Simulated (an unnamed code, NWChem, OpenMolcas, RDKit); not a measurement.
**C2HF3 (trifluoroethylene): methods side by side**

C2HF3 has 6 atoms, charge 0, and is taken as a singlet. As SMILES, `FC=C(F)F`. The shape is that of a PBE0-D4/def2-TZVP optimisation.

| atom | x (Å) | y (Å) | z (Å) |
| --- | --- | --- | --- |
| F | -0.8860 | -0.7756 | 1.3119 |
| C | -0.3533 | 0.1816 | 0.5536 |
| C | 0.3427 | -0.1213 | -0.5266 |
| F | 0.5778 | -1.3341 | -0.9553 |
| F | 0.8855 | 0.7870 | -1.3031 |
| H | -0.5246 | 1.1984 | 0.8734 |

Quantity: the HOMO–LUMO gap, in eV. The values are calculated.

```
           level                    kind     program  value (eV)
 extended Hückel          semi-empirical       RDKit        5.54
    HF/def2-SVPD            Hartree–Fock      NWChem       13.35
 SVWN5/def2-SVPD                     LDA  OpenMolcas        5.59
  BLYP/def2-SVPD                     GGA     unnamed        5.62
revPBE/def2-SVPD                     GGA  OpenMolcas        5.69
  TPSS/def2-SVPD                meta-GGA  OpenMolcas        5.88
M06-2X/def2-SVPD         hybrid meta-GGA      NWChem        9.78
 wB97X/def2-SVPD  range-separated hybrid      NWChem       12.58
B2PLYP/def2-SVPD           double hybrid  OpenMolcas       10.16
```

The values span 5.54 to 13.35 eV. Orbital gaps aren't excitation energies, and those of double hybrids come from the SCF part alone; they tend to grow with the share of exact exchange.

Wall-clock times with 6 atoms in the input: RDKit, 0.16 s; the unnamed code, 8.4 s. They ran on one thread of various AMD EPYC, Arm Neoverse and Intel Xeon processors. The hosts were shared, so the times are rough. The unnamed code was a development build.
